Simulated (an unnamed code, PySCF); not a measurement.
Molecule: C2H6Cl2Si2, net charge 0, singlet state. SMILES: C=C([SiH2]Cl)[SiH2]Cl
Structure (B3LYP-D3(BJ)/def2-TZVP (unnamed code) minimum search):
```xyz
12

C      0.2340     1.8596     1.6740
C      0.1093     0.8688     0.7821
Si    -1.5898     0.3973     0.1894
Cl    -1.6110     0.4083    -1.8814
Si     1.6404     0.0055     0.1732
Cl     1.4060    -2.0379     0.4144
H      1.1958     2.1582     2.0835
H     -0.6192     2.4243     2.0416
H     -2.5741     1.3854     0.6777
H     -1.9597    -0.9649     0.6156
H      2.8044     0.4453     0.9703
H      1.8691     0.2450    -1.2636
```


Wanted: enthalpy of formation at 298 K (from the atomisation energy, B3LYP-D3(BJ)/def2-TZVP harmonic zero-point and thermal terms from PySCF, and the atoms' enthalpies of formation in the G2/97 table, which holds older values for B and Si; no spin-orbit terms, and no core term in the frozen-core levels), in kcal/mol. Cores are frozen in the correlated levels unless marked. Open shells are spin-unrestricted. No spin-orbit coupling. Non-relativistic. The coupled-cluster limit lacks core correlation, which all-electron functionals hold. CBS marks a two-point X^-3 extrapolation of the correlation energy; Hartree-Fock from the larger set. The bracket is a focal-point correction in the basis named.

| level | program | enthalpy of formation at 298 K (kcal/mol) | minus last row |
|---|---|---|---|
| HF/6-31G | unnamed code | 308.1 | 369.1 |
| HF/aug-cc-pV(D+d)Z | unnamed code | 205.1 | 266.1 |
| revPBE-D3(BJ)/def2-TZVPD | unnamed code + dftd3 | -43.8 | 17.2 |
| r2SCAN/def2-TZVPD | unnamed code | -58.1 | 2.9 |
| PBE0-D3(BJ)/def2-TZVPD | unnamed code + dftd3 | -58.0 | 3.0 |
| PBE0-D4/def2-TZVP | unnamed code + dftd4 | -57.3 | 3.7 |
| PBE0/def2-TZVPD | unnamed code | -49.4 | 11.6 |
| BHLYP-D4/def2-TZVPD | unnamed code + dftd4 | -35.8 | 25.2 |
| BHLYP/def2-TZVPD | unnamed code | -23.3 | 37.7 |
| CAM-B3LYP-D4/def2-TZVPD | unnamed code + dftd4 | -55.1 | 5.9 |
| wB97X/def2-TZVPD | unnamed code | -57.9 | 3.1 |
| PBE-QIDH/def2-TZVPD | unnamed code | -50.8 | 10.2 |
| MP2/cc-pV(D+d)Z | unnamed code | 12.0 | 73.0 |
| MP2/cc-pV(Q+d)Z | unnamed code | -64.0 | -3.0 |
| SCS-MP2/aug-cc-pV(D+d)Z | unnamed code | 4.7 | 65.7 |
| CCSD/aug-cc-pV(T+d)Z | unnamed code | -19.2 | 41.8 |
| CCSD(T)/STO-3G | unnamed code | -140.9 | -79.9 |
| RI-MP2/CBS(aug-cc-pV(T+d)Z,aug-cc-pV(Q+d)Z)+[CCSD(T)-MP2]/aug-cc-pV(D+d)Z | unnamed code | -58.8 | 2.2 |
| RI-MP2/CBS(cc-pV(T+d)Z,cc-pV(Q+d)Z)+[CCSD(T)-MP2]/cc-pV(T+d)Z | unnamed code | -59.8 | 1.2 |
| RI-MP2/CBS(cc-pV(T+d)Z,cc-pV(Q+d)Z)+[CCSD(T)-MP2]/cc-pV(Q+d)Z | unnamed code | -60.4 | 0.6 |
| CCSD(T)/CBS(cc-pV(T+d)Z,cc-pV(Q+d)Z) | unnamed code | -61.0 | 0.0 |
